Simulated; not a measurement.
Born–Oppenheimer molecular dynamics of BFH$_{4}$O (7 atoms, charge 0, multiplicity 1). It starts at the highest image of a converged band. Of that band: The profile has 2 maxima (images 3, 6) with wells between them (image 5): this band takes more than one step, which may be the mechanism or a detour left from its start path. A structure lower than the last end lies on the path between it and the top, so the climb from that side starts below the end, which may itself be a saddle point or a shallow side well. Neighbouring images differ by up to 2.3 eV, so the band resolves the path poorly. A vibrational analysis at the climbing image gives one clearly imaginary mode, 1142i cm⁻¹: a first-order saddle point.

These are results of RKS BLYP-D4/def2-mTZVP, not measurements.

```yaml
ensemble: NVE (velocity Verlet)
time_step: 0.5 fs
steps_asked: 200
starting_velocities_drawn_for: 100 K
seed: 9154
```

Frames 1 fs apart, positions in Å.

Velocities at 20 fs (Å/ps):

```
B 7.36 30.05 -7.37
H -9.09 -57.21 64.73
O -3.15 0.05 5.67
H 4.12 24.88 -17.23
H 6.55 0.27 26.47
F -1.21 -11.21 -9.08
H -7.74 -79.51 86.12
```

```xyz
7
Properties=species:S:1:pos:R:3 time_fs=20 energy_less_start_eV=-1.947 T=3110
B 0.013 0.348 -0.122
H -0.133 -0.727 1.797
O 1.009 -0.505 -0.681
H 1.922 -0.344 -0.331
H -1.113 -0.034 -0.342
F 0.202 1.617 0.410
H -0.045 0.001 1.936
7
Properties=species:S:1:pos:R:3 time_fs=21 energy_less_start_eV=-2.033 T=3243
B 0.021 0.378 -0.130
H -0.142 -0.786 1.863
O 1.006 -0.504 -0.675
H 1.924 -0.319 -0.350
H -1.105 -0.032 -0.315
F 0.201 1.606 0.401
H -0.053 -0.079 2.024
7
Properties=species:S:1:pos:R:3 time_fs=22 energy_less_start_eV=-2.056 T=3279
B 0.028 0.406 -0.140
H -0.151 -0.849 1.929
O 1.002 -0.503 -0.668
H 1.923 -0.293 -0.373
H -1.094 -0.027 -0.287
F 0.200 1.594 0.391
H -0.060 -0.155 2.116
7
Properties=species:S:1:pos:R:3 time_fs=23 energy_less_start_eV=-2.025 T=3231
B 0.035 0.432 -0.151
H -0.161 -0.920 1.995
O 0.998 -0.500 -0.660
H 1.919 -0.267 -0.399
H -1.080 -0.017 -0.260
F 0.200 1.583 0.382
H -0.067 -0.226 2.212
7
Properties=species:S:1:pos:R:3 time_fs=24 energy_less_start_eV=-1.946 T=3109
B 0.042 0.454 -0.164
H -0.172 -0.994 2.062
O 0.994 -0.496 -0.652
H 1.914 -0.241 -0.427
H -1.065 -0.004 -0.233
F 0.200 1.573 0.374
H -0.073 -0.293 2.311
7
Properties=species:S:1:pos:R:3 time_fs=25 energy_less_start_eV=-1.850 T=2963
B 0.048 0.470 -0.179
H -0.182 -1.067 2.129
O 0.989 -0.492 -0.642
H 1.911 -0.215 -0.457
H -1.051 0.011 -0.209
F 0.201 1.565 0.366
H -0.080 -0.363 2.411
7
Properties=species:S:1:pos:R:3 time_fs=26 energy_less_start_eV=-1.793 T=2874
B 0.053 0.480 -0.196
H -0.191 -1.135 2.199
O 0.984 -0.486 -0.633
H 1.909 -0.191 -0.489
H -1.040 0.028 -0.188
F 0.203 1.560 0.360
H -0.088 -0.439 2.510
7
Properties=species:S:1:pos:R:3 time_fs=27 energy_less_start_eV=-1.802 T=2888
B 0.057 0.483 -0.216
H -0.199 -1.196 2.273
O 0.979 -0.479 -0.623
H 1.909 -0.167 -0.523
H -1.035 0.044 -0.172
F 0.205 1.558 0.354
H -0.097 -0.521 2.607
7
Properties=species:S:1:pos:R:3 time_fs=28 energy_less_start_eV=-1.861 T=2978
B 0.059 0.480 -0.238
H -0.207 -1.254 2.348
O 0.975 -0.471 -0.613
H 1.908 -0.145 -0.557
H -1.036 0.060 -0.161
F 0.209 1.558 0.351
H -0.106 -0.608 2.702
7
Properties=species:S:1:pos:R:3 time_fs=29 energy_less_start_eV=-1.930 T=3085
B 0.060 0.472 -0.260
H -0.214 -1.312 2.424
O 0.970 -0.463 -0.604
H 1.905 -0.126 -0.592
H -1.044 0.073 -0.157
F 0.213 1.562 0.348
H -0.115 -0.694 2.797
7
Properties=species:S:1:pos:R:3 time_fs=30 energy_less_start_eV=-1.984 T=3169
B 0.059 0.460 -0.283
H -0.222 -1.375 2.496
O 0.967 -0.454 -0.594
H 1.899 -0.110 -0.626
H -1.059 0.083 -0.160
F 0.219 1.568 0.346
H -0.124 -0.775 2.896
7
Properties=species:S:1:pos:R:3 time_fs=31 energy_less_start_eV=-2.004 T=3199
B 0.055 0.445 -0.305
H -0.231 -1.443 2.566
O 0.965 -0.445 -0.586
H 1.889 -0.097 -0.659
H -1.079 0.090 -0.172
F 0.225 1.575 0.344
H -0.132 -0.851 2.998
```

Of the whole run (100 fs, mean temperature of the second half 3039 K): The conserved energy stayed within 0.27 meV per atom of its start (net change -0.12 meV per atom), so the integration is sound. The kinetic energy rose, since the run started high on the potential surface and went downhill. It ends in pieces (BFH2O + H2), so much of that is their flight and rotation, not heat. A run of 0.1 ps of so small a system gives no equilibrium averages. The orbitals stay closed-shell, which can raise the energy where a bond breaks towards radicals; this wasn't checked here.

Time of the run: 3.9 min on 1 thread of Arm Neoverse V2 (shared host), peak memory 0.12 GiB.
